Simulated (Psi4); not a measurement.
# BH3 (borane) at DLPNO-MP2/6-311+G(d,p) (density fitting, density fitting for correlation, pno convergence very_tight, sweep point 4)

Aim: the energy change on altering one bond length of BH3 (borane) at DLPNO-MP2/6-311+G** (density fitting, density fitting for correlation, pno convergence very_tight, sweep point 4), from 2 runs. 

The results are computed with Psi4 1.11.

## (1) The molecule

BH3: 4 atoms, total charge 0, spin state singlet. SMILES: `B`. The shape is that of a PBE0-D4/def2-TZVP optimisation.

Bond lengths: B1–H2 1.193 Å, B1–H3 1.193 Å, B1–H4 1.193 Å. Angles: H2–B1–H3 120.0°, H2–B1–H4 120.0°, H3–B1–H4 120.0°.

## (2) A single-point energy at DLPNO-MP2/6-311+G(d,p) (density fitting, density fitting for correlation, pno convergence very_tight, sweep point 4)

The input, input.inp:

```
memory 1600 mb

molecule m {
  0 1
  B      0.013900    -0.015100    -0.005100
  H      0.982200     0.381700     0.568800
  H     -0.276200    -1.171800     0.043000
  H     -0.664400     0.744900    -0.626900
  symmetry c1
}

set {
  basis           6-311+G**
  puream          true
  scf_type        df
  num_frozen_docc 1
  pno_convergence very_tight
}

energy_value = energy("dlpno-mp2")
print_variables()
```

The run is started by

```
$ psi4 -n 1 input.inp input.out
```

input.out:

```text
[...]
  Running in c1 symmetry.
[...]
  Nuclear repulsion =    7.418838234776623
[...]
  Multiplicity = 1
[...]
  Nalpha       = 4
  Nbeta        = 4
[...]
    Number of basis functions: 40
[...]
   @DF-RHF iter   1:   -26.38990825934825   -7.35484e-01   2.18793e-03 ADIIS/DIIS
[...]
    Orbital Energies [Eh]
    ---------------------
    Doubly Occupied:
       1A     -7.614005     2A     -0.703868     3A     -0.497658
       4A     -0.497647
[...]
  @DF-RHF Final Energy:   -26.39701368008248
   => Energetics <=
    Nuclear Repulsion Energy =              7.4188382347766231
    One-Electron Energy =                 -49.0053464332578130
    Two-Electron Energy =                  15.1894945183987069
    Total Energy =                        -26.3970136800824839
[...]
 Multipole Moments:
 ------------------------------------------------------------------------------------
     Multipole            Electronic (a.u.)      Nuclear  (a.u.)        Total (a.u.)
 ------------------------------------------------------------------------------------
 L = 1.  Multiply by 2.5417464519 to convert [e a0] to [Debye]
 Dipole X            :          0.0001098           -0.0000804            0.0000294
 Dipole Y            :         -0.0000964            0.0000804           -0.0000160
 Dipole Z            :         -0.0002347            0.0001608           -0.0000739
 Magnitude           :                                                    0.0000811
[...]
  @LMP2 iter   3:  -0.097763960293 -7.775e-08  2.832e-07
[...]
```

Wall time 2.3 s (1 thread of Intel Xeon Platinum 8259CL at 2.50GHz (Skylake/Cascade Lake), shared host); peak memory 0.19 GiB.

## (3) The distorted shape at the same level

The input, input.in:

```
memory 1.6 GB

molecule geom {
  0 1
  B      0.556533    -0.623092     0.492334
  H      1.524833    -0.226292     1.066234
  H      0.266433    -1.779792     0.540434
  H     -0.664400     0.744900    -0.626900
  units angstrom
  symmetry c1
}

set basis 6-311+G**
set reference rhf
set puream true
set scf_type df
set num_frozen_docc 1
set pno_convergence very_tight

E = energy("dlpno-mp2")
```

The run is started by

```
$ psi4 -i input.in -o input.out -n 1
```

input.out:

```text
[...]
  Running in c1 symmetry.
[...]
  Nuclear repulsion =    6.282354270808279
[...]
  Multiplicity = 1
[...]
  Nalpha       = 4
  Nbeta        = 4
[...]
    Number of basis functions: 40
[...]
   @DF-RHF iter   1:   -26.25915750119555   -7.88113e-01   2.04900e-03 DIIS/ADIIS
[...]
    Orbital Energies [Eh]
    ---------------------
    Doubly Occupied:
       1A     -7.710958     2A     -0.709788     3A     -0.540699
       4A     -0.364665
[...]
  @DF-RHF Final Energy:   -26.26867763119846
   => Energetics <=
    Nuclear Repulsion Energy =              6.2823542708082787
    One-Electron Energy =                 -46.4498445365309749
    Two-Electron Energy =                  13.8988126345242371
    Total Energy =                        -26.2686776311984609
[...]
 Multipole Moments:
 ------------------------------------------------------------------------------------
     Multipole            Electronic (a.u.)      Nuclear  (a.u.)        Total (a.u.)
 ------------------------------------------------------------------------------------
 L = 1.  Multiply by 2.5417464519 to convert [e a0] to [Debye]
 Dipole X            :          0.9008420           -0.4363438            0.4644982
 Dipole Y            :         -1.0093200            0.4888908           -0.5204292
 Dipole Z            :          0.8255190           -0.3997637            0.4257553
 Magnitude           :                                                    0.8172348
[...]
  @LMP2 iter   3:  -0.102752999530 -1.097e-07  2.848e-07
[...]
```

It took 2 s on 1 thread of Intel Xeon Platinum 8259CL at 2.50GHz (Skylake/Cascade Lake), shared host; peak memory 0.19 GiB.

## (4) Summary of results

Level: DLPNO-MP2/6-311+G** (density fitting, density fitting for correlation, pno convergence very_tight, sweep point 4), 1 core orbital frozen.

| quantity | value |
| --- | --- |
| first shape: total energy | -26.49478 Eh |
| first shape: HOMO energy (Hartree–Fock orbitals) | -13.54 eV |
| first shape: LUMO energy (Hartree–Fock orbitals) | 1.01 eV |
| first shape: HOMO–LUMO gap (Hartree–Fock orbitals) | 14.56 eV |
| first shape: correlation energy (1 core orbital frozen) | -97.8 mEh |
| distorted shape: total energy | -26.37143 Eh |
| distorted shape: HOMO energy (Hartree–Fock orbitals) | -9.92 eV |
| distorted shape: LUMO energy (Hartree–Fock orbitals) | 0.61 eV |
| distorted shape: HOMO–LUMO gap (Hartree–Fock orbitals) | 10.53 eV |
| distorted shape: correlation energy (1 core orbital frozen) | -102.8 mEh |
| energy change with the B1–H4 bond stretched from 1.193 to 2.148 Å | 3.356 eV |

With the B1–H4 bond stretched from 1.193 to 2.148 Å the energy rises by 3.36 eV (324 kJ/mol). The first shape isn't relaxed at this level, so the change isn't measured from a minimum. A restricted reference can't describe the breaking bond well at this length.
